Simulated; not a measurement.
A run for the program: SC-NEVPT2 on CASSCF(12,8)/cc-pV(D+d)Z on S2, 2S+1 = 3, a point of a bond scan (R = 1.904 Å). Files ending in .json are basis or fitting sets from the Basis Set Exchange.

Input:
```yaml
crystal:
  periodic: [false, false, false]
  atoms:
    - {symbol: S, position_ang: [-0.00000000, -0.00000000, -0.95183732]}
    - {symbol: S, position_ang: [0.00000000, 0.00000000, 0.95183732]}
basis:
  gaussian:
    orbitals: cc-pV_D+d_Z.json
    pivot_positions_ang: [[-0.00000000, -0.00000000, -0.95183732], [0.00000000, 0.00000000, 0.95183732]]
magnetization: {spin_polarized: false, initial_magnetization: 2}
correlation: {method: sc_nevpt2, electrons: outside_noble_gas, active_space: {window: {electrons: 12, orbitals: 8}}}
output: {orbitals: {seedname: ./end}}
```

Output:

```
Functional definition: HF
[...]
integrals: 0.01 GiB planned
509 factors; integrals over basis functions are off by at most 3.9e-4 eV
mean field: 0.11 GiB planned
mean field evaluation 1: about -21634.2921 eV, gradient 8.1e0 eV
mean field evaluation 2: about -21634.3226 eV, gradient 8.2e0 eV
mean field evaluation 4: about -21634.5726 eV, gradient 7.0e-1 eV
mean field evaluation 8: about -21634.5758 eV, gradient 7.2e-4 eV
mean field evaluation 16: about -21634.5679 eV, gradient 1.7e-1 eV
mean field evaluation 32: about -21634.5393 eV, gradient 4.2e-1 eV
mean field -21634.57582070 eV, -795.0559969686 hartree, gradient 6.0e-6 eV, S^2 2.000000; 4 other end points of the search recorded, 0 dependent functions left out
reference -21634.57582070 eV, -795.0559969686 hartree; 17, 15 occupied and 29, 31 virtual orbitals, 509 factors
configuration interaction: 0.12 GiB planned
configuration interaction: 0.00 GiB planned
state -21635.88897157 eV, -795.1042543728 hartree
state -21635.88897157 eV, -795.1042543728 hartree; corrected -21641.03361309 eV, -795.2933164617 hartree
Total energy: -21641.03361309 eV, -795.2933164617 hartree
```

The calculation finished and met its thresholds.

Cost: very roughly 2.6 core-seconds.
